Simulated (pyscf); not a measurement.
**Four-centre exchange: `[CH3][Zn][CH3]` + `[H][H]` → `[CH4]` + `[CH3][ZnH]`**

Gas phase, singlet surface, charge 0. Bonds broken: C1–Zn2, H10–H11. Bonds formed: C1–H10, Zn2–H11. PySCF, gas phase, ωB97X-D3(BJ)/def2-SVP geometries.

Transition state (Å):

```xyz
11

C     -2.7519     0.8030     0.2733
Zn    -0.6036     0.5408     0.4698
C      0.8067    -0.6177    -0.1928
H     -3.1201    -0.1970     0.5614
H     -2.8562     0.9189    -0.8195
H     -3.4361     1.5361     0.7349
H      1.1494    -1.3061     0.5973
H      0.4629    -1.2271    -1.0437
H      1.6817    -0.0341    -0.5211
H     -1.7262     1.5664     1.0885
H     -0.8188     1.9396     1.5656
```

One imaginary mode, 1578i cm⁻¹; descent along it reached the two sides named.

```csv
bond,change,reactant side (Å),saddle,product side
C1–Zn2,breaks,1.948,2.173,3.1
H10–H11,breaks,0.761,1.091,2.8
C1–H10,forms,3.3,1.516,1.100
Zn2–H11,forms,2.9,1.790,1.550
```

Electronic energies relative to the separated reactants (kJ/mol):

```csv
level,barrier,reaction energy,reverse barrier
ωB97X-D3(BJ)/def2-TZVP,174.6,-39.4,214.0
PBE/def2-TZVP,156.8,-38.9,195.7
r²SCAN/def2-TZVP,156.6,-39.8,196.4
B3LYP-D3(BJ)/def2-TZVP,174.3,-43.0,217.3
PBE0-D3(BJ)/def2-TZVP,158.6,-41.6,200.2
M06-2X/def2-TZVP,173.7,-34.8,208.5
ωB97M-D3(BJ)/def2-TZVP,174.0,-44.6,218.5
HF/def2-TZVP,215.9,-68.5,284.3
```

With ωB97M-D3(BJ)/def2-TZVP energies and thermal terms (ideal gas, 1 atm, RRHO with modes under 100 cm⁻¹ raised to 100, one conformer, R ln 2 for chiral ones without a mode under 150 cm⁻¹), in kJ/mol:

```json
[
 {"T (K)": "298", "ΔH‡": "174.7", "ΔG‡": "204.0", "ΔH": "-34.5", "ΔG": "-38.3"},
 {"T (K)": "600", "ΔH‡": "171.4", "ΔG‡": "235.1", "ΔH": "-40.4", "ΔG": "-39.8"},
 {"T (K)": "900", "ΔH‡": "170.9", "ΔG‡": "267.2", "ΔH": "-44.9", "ΔG": "-38.4"},
 {"T (K)": "1200", "ΔH‡": "171.8", "ΔG‡": "299.2", "ΔH": "-47.9", "ΔG": "-35.8"}
]
```

At the saddle there is also a short H–Zn contact that neither side keeps. This is the saddle that the search found; another between the same sides may lie lower. Elements up to Kr have no core potential and no relativistic terms here.
